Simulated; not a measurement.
Input:

Input:
```yaml
crystal:
  periodic: [false, false, false]
  atoms:
    - {symbol: C, position_ang: [-0.96142764, -0.07408188, 0.00453613]}
    - {symbol: O, position_ang: [-0.85735742, -1.25548595, -0.00924374]}
    - {symbol: O, position_ang: [-0.05212715, 0.87060609, 0.01001768]}
    - {symbol: C, position_ang: [1.34142425, 0.42227939, -0.00276589]}
    - {symbol: H, position_ang: [1.93434146, 1.33069918, 0.00407556]}
    - {symbol: H, position_ang: [1.53575754, -0.18039527, 0.88215728]}
    - {symbol: H, position_ang: [1.52579788, -0.16045005, -0.90304583]}
basis:
  gaussian:
    orbitals: def2-TZVP
hamiltonian:
  xc: {name: PBE0}
magnetization: {spin_polarized: true, initial_magnetization: 1}
```

Q: Which total energy does the run end on?

A: -228.23997 Eh (PBE0/def2-TZVP). The basis has 142 functions.
